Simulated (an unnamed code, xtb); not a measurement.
Two isomers of C3H3F3

Structure a is `F/C=C\C(F)F`, a singlet and structure b is `C=CC(F)(F)F`, a singlet. Both are isolated molecules in the gas phase, relaxed with PBE0-D3(BJ)/def2-SVP; the shapes shown needn't be the lowest conformers.

a (Å):

```yaml
atoms:
  - { symbol: C, position_ang: [-1.6598, 1.0798, 0.2973] }
  - { symbol: C, position_ang: [-1.7685, -0.2417, 0.2119] }
  - { symbol: C, position_ang: [-1.1024, -1.1894, 1.1461] }
  - { symbol: F, position_ang: [-0.9384, 1.6809, 1.2353] }
  - { symbol: F, position_ang: [-0.2864, -2.0221, 0.4571] }
  - { symbol: F, position_ang: [-2.0294, -1.9624, 1.7602] }
  - { symbol: H, position_ang: [-2.1434, 1.7879, -0.3818] }
  - { symbol: H, position_ang: [-2.3787, -0.6721, -0.5852] }
  - { symbol: H, position_ang: [-0.5070, -0.6769, 1.9190] }
```

b (Å):

```tsv
atom	x (Å)	y (Å)	z (Å)
C	-1.8469	-0.4235	1.3854
C	-0.6939	-0.3900	0.7252
C	0.4951	-1.2090	1.1115
F	0.2682	-1.9689	2.1840
F	0.8624	-2.0192	0.1118
F	1.5458	-0.4267	1.3847
H	-2.6938	0.1905	1.0712
H	-1.9794	-1.0660	2.2595
H	-0.5370	0.2443	-0.1519
```

Q: Which of the two would you expect CCSD(T)/def2-SVP + ΔMP2/def2-TZVPP electronic energies to favour?

A: Structure b; the calculation gives E(b) − E(a) = −55.1 kJ/mol.

How the difference moves with the method:

| level | geometry | E(b) − E(a) (kJ/mol) | departure from the last row (kJ/mol) | job, with rough time for the two |
| --- | --- | --- | --- | --- |
| GFN2-xTB | GFN2-xTB | −16.7 | +38.4 | optimisation |
| HF/STO-3G | GFN2-xTB | −37.2 | +17.9 | single point, 0.24 s |
| r2SCAN-D4/def2-SVP | GFN2-xTB | −61.7 | −6.6 | single point, 2.4 s |
| PBE0-D3(BJ)/def2-SVP | PBE0-D3(BJ)/def2-SVP | −59.6 | −4.5 | optimisation, 18 s |
| HF/def2-SVP | PBE0-D3(BJ)/def2-SVP | −65.2 | −10.1 | part of the CCSD(T) run |
| MP2/def2-SVP | PBE0-D3(BJ)/def2-SVP | −67.6 | −12.5 | part of the CCSD(T) run |
| CCSD(T)/def2-SVP | PBE0-D3(BJ)/def2-SVP | −66.4 | −11.3 | single point |
| CCSD(T)/def2-SVP + ΔMP2/def2-TZVPP | PBE0-D3(BJ)/def2-SVP | −55.1 |  | single point, 24 s |

As drawn, both hold the same kinds of bond in the same numbers.

None of the levels shown reverses the order. The largest departure from CCSD(T)/def2-SVP + ΔMP2/def2-TZVPP is that of GFN2-xTB, 38.4 kJ/mol. The last row adds to CCSD(T) the change of the MP2 difference between the two basis sets, here +11.3 kJ/mol.

With harmonic frequencies from PBE0-D3(BJ)/def2-SVP (ideal gas, rigid rotor, one conformer each, 298.15 K, 1 atm): on the last row, ΔE + ΔZPE = −57.8, ΔH = −58.2, ΔG = −55.3 kJ/mol.

The correlated steps freeze 6 core orbitals. Programs: unnamed code, xtb 6.7.1; the last row on 2 threads of Arm Neoverse V2 on a shared host.
